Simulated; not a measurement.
The gradient vanishes at this geometry of C2H2.

```xyz
4

C     -0.3137     0.0000    -0.5172
C      0.3137     0.0000     0.5172
H     -0.8667     0.0000    -1.4290
H      0.8667     0.0000     1.4290
```
Charge 0, spin multiplicity 1.

Is this stationary point a minimum or a saddle point for frozen-core CCSD(T)/def2-TZVP, restricted? Give the evidence from the Hessian.

Minimum. Modes (cm⁻¹): 557, 557, 750, 750, 2000, 3404 (the lowest ones).
